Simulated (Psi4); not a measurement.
**TPSS/cc-pVTZ (sweep point 7) run of H2S2 (SMILES SS)**

Aim: the vertical electron affinity of H2S2 at TPSS/cc-pVTZ (sweep point 7), from 2 runs. 

Program for the calculation: Psi4 1.11.

4 further runs of the same task are left out: 4 set aside as unsound or not needed.

### 1 The system as given

H2S2 has 4 atoms, charge 0, and is taken as a singlet. As SMILES, `SS`. The coordinates come from a PBE0-D4/def2-TZVP relaxation.

Bond lengths: S1–S2 2.046 Å, S1–H3 1.347 Å, S2–H4 1.347 Å. Angles: S1–S2–H4 98.6°, S2–S1–H3 98.6°.

### 2 The energy at TPSS/cc-pVTZ (sweep point 7)

Input file calc.in:

```
memory 1600 mb

molecule {
  S      1.48245235    -1.49139075     0.31499845
  S      0.11379931     2.11944123     0.12729195
  H     -0.42598206    -2.55602466     1.61926852
  H     -1.17028849     1.92799308    -2.06159672
  units au
  symmetry c1
}

set basis cc-pVTZ
set puream true
set scf_type pk
set dft_radial_points 150
set dft_spherical_points 974

e_tot, wfn = energy("tpss", return_wfn=True)
```

Run with:

```console
$ psi4 -i calc.in -o calc.out -n 1
```

calc.out, shortened:

```text
[...]
  Running in c1 symmetry.
[...]
  Nuclear repulsion =   85.443143548822533
[...]
  Multiplicity = 1
[...]
  Nalpha       = 17
  Nbeta        = 17
[...]
    Number of basis functions: 96
[...]
   @RKS iter   1:  -797.60255214946642   -6.43815e-02   4.18749e-03 DIIS/ADIIS
[...]
   @RKS iter   8:  -797.66917074048206   -7.86986e-09   3.49437e-07 DIIS
[...]
    Orbital Energies [Eh]
    ---------------------
    Doubly Occupied:
       1A    -88.415732     2A    -88.415729     3A     -7.771535
       4A     -7.771488     5A     -5.754515     6A     -5.754276
       7A     -5.749619     8A     -5.749570     9A     -5.741937
      10A     -5.741937    11A     -0.753604    12A     -0.622015
      13A     -0.423460    14A     -0.375225    15A     -0.329232
      16A     -0.236357    17A     -0.235450
[...]
  @RKS Final Energy:  -797.66917074048206
   => Energetics <=
    Nuclear Repulsion Energy =             85.4431435488225333
    One-Electron Energy =               -1271.0565649758295876
    Two-Electron Energy =                 440.0798968065025747
    DFT Exchange-Correlation Energy =     -52.1356461199775083
    Empirical Dispersion Energy =           0.0000000000000000
    VV10 Nonlocal Energy =                  0.0000000000000000
    Total Energy =                       -797.6691707404820590
[...]
 Multipole Moments:
 ------------------------------------------------------------------------------------
     Multipole            Electronic (a.u.)      Nuclear  (a.u.)        Total (a.u.)
 ------------------------------------------------------------------------------------
 L = 1.  Multiply by 2.5417464519 to convert [e a0] to [Debye]
 Dipole X            :          1.1077748           -1.5340099           -0.4262351
 Dipole Y            :          0.4358481           -0.6035486           -0.1677005
 Dipole Z            :          0.3069565           -0.4250601           -0.1181036
 Magnitude           :                                                    0.4730204
[...]
```

It took 58 s on 1 thread of Intel Xeon at 2.70GHz, shared host; peak memory 1.1 GiB.

### 3 The doublet anion

Input file h2s2.inp:

```
memory 1600 mb

molecule geom {
  -1 2
  S      1.48245235    -1.49139075     0.31499845
  S      0.11379931     2.11944123     0.12729195
  H     -0.42598206    -2.55602466     1.61926852
  H     -1.17028849     1.92799308    -2.06159672
  units au
  symmetry c1
}

set globals {
  basis                cc-pVTZ
  reference            uks
  puream               true
  scf_type             pk
  dft_radial_points    150
  dft_spherical_points 974
  maxiter              100
}

e_tot = energy('tpss')
print_variables()
```

Run with:

```console
$ psi4 -n 1 h2s2.inp h2s2.out
```

h2s2.out, shortened:

```text
[...]
  Running in c1 symmetry.
[...]
  Nuclear repulsion =   85.443143548822533
[...]
  Multiplicity = 2
[...]
  Nalpha       = 18
  Nbeta        = 17
[...]
    Number of basis functions: 96
[...]
   @UKS iter   1:  -797.41698629919711    1.21184e-01   6.38602e-03 ADIIS/DIIS
[...]
   @UKS iter   9:  -797.62368619523988   -6.21278e-08   8.83446e-07 DIIS
[...]
   @S^2 Observed:                7.528156238E-01
[...]
    Orbital Energies [Eh]
    ---------------------
    Alpha Occupied:
       1A    -88.145187     2A    -88.145184     3A     -7.504537
       4A     -7.504490     5A     -5.486383     6A     -5.486217
       7A     -5.482897     8A     -5.482778     9A     -5.476301
      10A     -5.476300    11A     -0.506231    12A     -0.380319
      13A     -0.183658    14A     -0.140203    15A     -0.091202
      16A     -0.002240    17A     -0.001148    18A      0.150767
    Alpha Virtual:
      19A      0.188897    20A      0.203958    21A      0.347101
      22A      0.387974    23A      0.409758    24A      0.417638
      25A      0.451957    26A      0.456927    27A      0.471045
[...]
  @UKS Final Energy:  -797.62368619523988
   => Energetics <=
    Nuclear Repulsion Energy =             85.4431435488225333
    One-Electron Energy =               -1279.7312075824997919
    Two-Electron Energy =                 449.0720451009738099
    DFT Exchange-Correlation Energy =     -52.4076672625364353
    Empirical Dispersion Energy =           0.0000000000000000
    VV10 Nonlocal Energy =                  0.0000000000000000
    Total Energy =                       -797.6236861952398840
[...]
 Multipole Moments:
 ------------------------------------------------------------------------------------
     Multipole            Electronic (a.u.)      Nuclear  (a.u.)        Total (a.u.)
 ------------------------------------------------------------------------------------
 L = 1.  Multiply by 2.5417464519 to convert [e a0] to [Debye]
 Dipole X            :          1.2777752           -1.5340099           -0.2562347
 Dipole Y            :          0.5027286           -0.6035486           -0.1008200
 Dipole Z            :          0.3540625           -0.4250601           -0.0709976
 Magnitude           :                                                    0.2843617
[...]
```

Wall time 96 s (1 thread of Intel Xeon at 2.70GHz, shared host); peak memory 1.1 GiB.

### 4 What came out

Level: TPSS/cc-pVTZ (sweep point 7).

| quantity | value |
| --- | --- |
| singlet H2S2: total energy | -797.66917 Eh |
| singlet H2S2: dipole moment | 1.20 D |
| singlet H2S2: HOMO energy | -6.41 eV |
| singlet H2S2: LUMO energy | -1.72 eV |
| singlet H2S2: HOMO–LUMO gap | 4.68 eV |
| doublet anion: total energy | -797.62369 Eh |
| doublet anion: HOMO energy (highest over α and β) | 4.10 eV |
| doublet anion: LUMO energy (lowest over α and β) | 5.07 eV |
| doublet anion: ⟨S²⟩ | 0.753 |
| vertical electron affinity (to the doublet anion) | -1.238 eV |

What this shows: The anion lies 1.24 eV (119 kJ/mol) above the neutral: the electron isn't bound at this level, and such a value depends on the basis. Without diffuse functions anions come out too high. The HOMO (doublet anion) lies at positive energy, 4.10 eV, as semi-local functionals often give for anions; only total energies tell whether the electron is bound.
